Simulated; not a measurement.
**Abstraction of H: C2H6Si + SiH2(SiH2)Cl → C2H5Si + SiH2(SiH3)Cl**

Species: C2H6Si (vinylsilane) `C=C[SiH3]`, singlet; SiH2(SiH2)Cl, doublet; C2H5Si `C=C[SiH2]`, doublet; SiH2(SiH3)Cl, singlet. A radical takes H: the energy is the difference in strength between two Si–H bonds in different surroundings.

Shapes, held fixed at every level: PBE0-D4/def2-TZVP. Flexible molecules stand in one conformer, not always the lowest. Programs: an electronic-structure code. The zero-point and thermal change to 298 K, harmonic and unscaled (PBE0-D4/def2-TZVP), is -1.0 kJ/mol.

Problem. Estimate ΔH(298 K) of this reaction.

Solution. B2PLYP/def2-TZVPP gives ΔH(298 K) = +5.0 kJ/mol; the levels span -2.4 to +6.1. They disagree on the sign: 6 of 7 are positive. The median of the levels is +2.0. No measured value is set beside it here. Spin contamination: C2H5Si (⟨S²⟩ up to 0.90). Open shells run unrestricted. Core time is wall time times threads, on shared x86 and Arm servers, and rough.

| level | kind | ΔH(298 K) (kJ/mol) | core time (sum over the molecules) |
| --- | --- | --- | --- |
| HF/def2-SVP | Hartree–Fock | +0.7 | – |
| HF/def2-TZVPP | Hartree–Fock | +2.0 | – |
| SPW92/def2-TZVPP | LDA | -2.4 | 11 s |
| B3LYP-D4/def2-TZVPP | global hybrid | +1.9 | 35 s |
| wB97M-V/def2-TZVPP | range-separated hybrid | +6.1 | 97 s |
| wB97X-V/def2-TZVPP | range-separated hybrid | +4.6 | 76 s |
| B2PLYP/def2-TZVPP | double hybrid | +5.0 | 40 s |

Timing: 32 timed runs behind this (inputs of 7 to 9 atoms) took 0.95 s to 2 min of wall time each (median 6.3 s), on 2 threads (processor not recorded). Of these: B3LYP-D4/def2-TZVPP single point (4 runs), 2.6 to 5.5 s each; PBE0-D4/def2-TZVP vibrational analysis (4 runs), 65 s to 1.7 min each. The times give a sense of scale, and aren't a controlled comparison. The program was a development build.
